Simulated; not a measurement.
**Nudged elastic band run: BFH$_{3}$N**

The input (input.yaml):

```yaml
crystal:
  periodic: [false, false, false]
  atoms:
    - { symbol: B, position_ang: [0.508825, 0.286758, 0.319425] }
    - { symbol: H, position_ang: [1.667499, 0.020727, 0.105337] }
    - { symbol: "N", position_ang: [-0.524381, -0.34114, -0.375463] }
    - { symbol: H, position_ang: [-0.358775, -1.041771, -1.085417] }
    - { symbol: F, position_ang: [0.209452, 1.206861, 1.246648] }
    - { symbol: H, position_ang: [-1.50262, -0.131335, -0.210629] }
magnetization:
  spin_polarized: true
basis:
  gaussian: { orbitals: def2-SVP }
hamiltonian:
  xc: r2scan
neb:
  order_check: false
  images: 9
  f_tol: 0.05
  max_iterations: 60
  final_atoms:
    - { symbol: B, position_ang: [-0.42083188, 0.65905195, 0.65389593] }
    - { symbol: H, position_ang: [2.04478252, -0.78006695, -0.69613151] }
    - { symbol: "N", position_ang: [-1.37378906, 0.12633116, 0.06017033] }
    - { symbol: H, position_ang: [1.3239057, -0.92742025, -0.88331552] }
    - { symbol: F, position_ang: [0.57674012, 1.21158812, 1.27022049] }
    - { symbol: H, position_ang: [-2.1508074, -0.28938403, -0.40493871] }
  initial_path:
    images:
      - { positions_ang: [[0.508825, 0.286758, 0.319425], [1.667499, 0.020727, 0.105337], [-0.524381, -0.34114, -0.375463], [-0.358775, -1.041771, -1.085417], [0.209452, 1.206861, 1.246648], [-1.50262, -0.131335, -0.210629]] }
      - { positions_ang: [[0.44036603, 0.29511787, 0.32349854], [1.60946452, -0.05125798, 0.02747136], [-0.57181083, -0.33426667, -0.37237915], [-0.18432974, -0.96477944, -0.99471381], [0.26201976, 1.2072255, 1.25195144], [-1.55570973, -0.15193928, -0.23592737]] }
      - { positions_ang: [[0.37190707, 0.30347773, 0.32757208], [1.55143003, -0.12324296, -0.05039429], [-0.61924067, -0.32739334, -0.36929529], [-0.00988448, -0.88778788, -0.90401063], [0.31458751, 1.20759, 1.25725488], [-1.60879946, -0.17254355, -0.26122575]] }
      - { positions_ang: [[0.3034481, 0.3118376, 0.33164561], [1.49339555, -0.19522794, -0.12825993], [-0.6666705, -0.32052001, -0.36621144], [0.16456077, -0.81079633, -0.81330744], [0.36715527, 1.2079545, 1.26255832], [-1.66188918, -0.19314783, -0.28652412]] }
      - { positions_ang: [[0.23498914, 0.32019747, 0.33571915], [1.43536106, -0.26721292, -0.20612558], [-0.71410034, -0.31364667, -0.36312759], [0.33900603, -0.73380477, -0.72260426], [0.41972302, 1.208319, 1.26786176], [-1.71497891, -0.21375211, -0.31182249]] }
      - { positions_ang: [[0.16653017, 0.32855734, 0.33979269], [1.37732658, -0.3391979, -0.28399122], [-0.76153017, -0.30677334, -0.36004373], [0.51345129, -0.65681321, -0.63190107], [0.47229078, 1.2086835, 1.2731652], [-1.76806864, -0.23435638, -0.33712086]] }
      - { positions_ang: [[0.04905776, 0.39465626, 0.40261334], [1.51081776, -0.42737171, -0.36641928], [-0.88398195, -0.22015244, -0.27600092], [0.67554217, -0.71093462, -0.68218396], [0.49318065, 1.20926442, 1.27257626], [-1.84461639, -0.24536191, -0.35068443]] }
      - { positions_ang: [[-0.06841465, 0.46075518, 0.46543398], [1.64430895, -0.51554552, -0.44884734], [-1.00643373, -0.13353154, -0.19195811], [0.83763305, -0.76505602, -0.73246685], [0.51407052, 1.20984535, 1.27198732], [-1.92116415, -0.25636744, -0.364248]] }
      - { positions_ang: [[-0.18588706, 0.52685411, 0.52825463], [1.77780014, -0.60371933, -0.5312754], [-1.12888551, -0.04691064, -0.10791529], [0.99972394, -0.81917743, -0.78274974], [0.53496038, 1.21042627, 1.27139838], [-1.9977119, -0.26737297, -0.37781157]] }
      - { positions_ang: [[-0.30335947, 0.59295303, 0.59107528], [1.91129133, -0.69189314, -0.61370346], [-1.25133728, 0.03971026, -0.02387248], [1.16181482, -0.87329884, -0.83303263], [0.55585025, 1.21100719, 1.27080943], [-2.07425965, -0.2783785, -0.39137514]] }
      - { positions_ang: [[-0.42083188, 0.65905195, 0.65389593], [2.04478252, -0.78006695, -0.69613151], [-1.37378906, 0.12633116, 0.06017033], [1.3239057, -0.92742025, -0.88331552], [0.57674012, 1.21158812, 1.27022049], [-2.1508074, -0.28938403, -0.40493871]] }
```

Launched with:

```bash
$ dft run input.yaml --threads 2 --pin off --max-ram 3072MiB --backend cpu --events-out ev --progress --plain --runs-dir out
```

Output, in part (warnings, iteration lines, the closing report on the highest movable image, with atoms numbered from 0):

```
NEB end point (image 0): max|allowed force component| = 1.146e-2 eV/Å (the criterion of neb.relax_end_points is 1.000e-2)
NEB end point (image 10): max|allowed force component| = 9.781e-3 eV/Å (the criterion of neb.relax_end_points is 1.000e-2)
NEB iter   1: max|band force component| = 5.654e0 eV/Å  barrier→ = 3.6018 eV  barrier← = 1.2587 eV  Δτ_max = 0.2000 Å  (316 SCF iters)
NEB iter   2: max|band force component| = 1.936e0 eV/Å  barrier→ = 3.5230 eV  barrier← = 1.1798 eV  Δτ_max = 0.1129 Å  (299 SCF iters)
NEB iter   3: max|band force component| = 1.493e0 eV/Å  barrier→ = 3.3666 eV  barrier← = 1.0234 eV  Δτ_max = 0.0914 Å  (274 SCF iters)
NEB iter   4: max|band force component| = 7.405e-1 eV/Å  barrier→ = 3.2573 eV  barrier← = 0.9142 eV  Δτ_max = 0.1076 Å  (277 SCF iters)
NEB iter   5: max|band force component| = 5.613e-1 eV/Å  barrier→ = 3.2718 eV  barrier← = 0.9287 eV  Δτ_max = 0.2000 Å  (285 SCF iters)
NEB iter   6: max|band force component| = 1.625e0 eV/Å  barrier→ = 3.3679 eV  barrier← = 1.0247 eV  Δτ_max = 0.0951 Å  (279 SCF iters)
NEB iter   7: max|band force component| = 6.323e-1 eV/Å  barrier→ = 3.3507 eV  barrier← = 1.0075 eV  Δτ_max = 0.1506 Å  (277 SCF iters)
NEB iter   8: max|band force component| = 7.940e-1 eV/Å  barrier→ = 3.2734 eV  barrier← = 0.9303 eV  CI = image 5  Δτ_max = 0.1965 Å  (279 SCF iters)
NEB iter   9: max|band force component| = 1.180e0 eV/Å  barrier→ = 3.4039 eV  barrier← = 1.0608 eV  CI = image 5  Δτ_max = 0.0960 Å  (283 SCF iters)
NEB iter  10: max|band force component| = 5.682e-1 eV/Å  barrier→ = 3.3736 eV  barrier← = 1.0304 eV  CI = image 5  Δτ_max = 0.0964 Å  (280 SCF iters)
NEB iter  11: max|band force component| = 4.206e-1 eV/Å  barrier→ = 3.3773 eV  barrier← = 1.0341 eV  CI = image 5  Δτ_max = 0.0985 Å  (278 SCF iters)
NEB iter  12: max|band force component| = 6.535e-1 eV/Å  barrier→ = 3.3752 eV  barrier← = 1.0321 eV  CI = image 5  Δτ_max = 0.0493 Å  (269 SCF iters)
NEB iter  13: max|band force component| = 2.990e-1 eV/Å  barrier→ = 3.3746 eV  barrier← = 1.0315 eV  CI = image 5  Δτ_max = 0.0292 Å  (256 SCF iters)
NEB iter  14: max|band force component| = 1.355e-1 eV/Å  barrier→ = 3.3744 eV  barrier← = 1.0313 eV  CI = image 5  Δτ_max = 0.0991 Å  (242 SCF iters)
NEB iter  15: max|band force component| = 2.778e-1 eV/Å  barrier→ = 3.3744 eV  barrier← = 1.0312 eV  CI = image 5  Δτ_max = 0.0484 Å  (243 SCF iters)
NEB iter  16: max|band force component| = 1.545e-1 eV/Å  barrier→ = 3.3744 eV  barrier← = 1.0312 eV  CI = image 5  Δτ_max = 0.0492 Å  (225 SCF iters)
NEB iter  17: max|band force component| = 3.234e-1 eV/Å  barrier→ = 3.3744 eV  barrier← = 1.0312 eV  CI = image 5  Δτ_max = 0.0247 Å  (218 SCF iters)
NEB iter  18: max|band force component| = 9.295e-2 eV/Å  barrier→ = 3.3744 eV  barrier← = 1.0312 eV  CI = image 5  Δτ_max = 0.0206 Å  (217 SCF iters)
NEB iter  19: max|band force component| = 8.012e-2 eV/Å  barrier→ = 3.3744 eV  barrier← = 1.0312 eV  CI = image 5  Δτ_max = 0.0075 Å  (213 SCF iters)
NEB iter  20: max|band force component| = 3.858e-2 eV/Å  barrier→ = 3.3744 eV  barrier← = 1.0312 eV  CI = image 5  Δτ_max = 0.0000 Å  (464 SCF iters)
Total energy: -4925.09048526 eV, -180.9937369871 hartree
Atom 0 at     0.139386     0.300494     0.314895 Å, force    -0.000044    -0.000243    -0.000173 eV/Å
Atom 1 at     1.371203    -0.284622    -0.219167 Å, force    -0.000022    -0.000105     0.000126 eV/Å
Atom 2 at    -0.822626    -0.307875    -0.363119 Å, force     0.000020    -0.000272     0.000187 eV/Å
Atom 3 at     0.602419    -0.641729    -0.623997 Å, force     0.000006     0.000215    -0.000223 eV/Å
Atom 4 at     0.543040     1.165977     1.228402 Å, force     0.000040     0.000250     0.000135 eV/Å
Atom 5 at    -1.833423    -0.232146    -0.337113 Å, force    -0.000002     0.000153    -0.000052 eV/Å
Dipole moment:     0.032993    -0.079683    -0.078097 e Å
```

It converged. Neighbouring images differ by up to 1.4 eV, so the band resolves the path poorly. A vibrational analysis at the climbing image gives one clearly imaginary mode, 1220i cm⁻¹: a first-order saddle point. The orbitals stay closed-shell, which can raise the energy where a bond breaks towards radicals; this wasn't checked here.

Final band (atoms are numbered from 1 in the order of the input):

```tsv
image	path coordinate (Å)	energy (eV)	B1–H2 (Å)	N3–H4 (Å)	H2–H4 (Å)
0	0.00	0.00	1.21	1.01	2.58
1	0.31	0.10	1.21	1.01	2.26
2	0.62	0.48	1.21	1.01	1.90
3	0.93	1.39	1.25	1.05	1.53
4	1.24	2.75	1.33	1.22	1.21
5	1.55	3.37	1.46	1.49	0.94
6	1.92	3.03	1.78	1.82	0.79
7	2.29	2.66	2.15	2.13	0.76
8	2.67	2.44	2.46	2.47	0.76
9	3.04	2.36	2.79	2.82	0.76
10	3.41	2.34	3.16	3.05	0.76
```

Time of the run: 3.3 min on 2 threads of Intel(R) Xeon(R) Platinum 8223CL CPU @ 3.00GHz (Skylake/Cascade Lake), with other jobs on the host, peak memory 0.16 GiB.
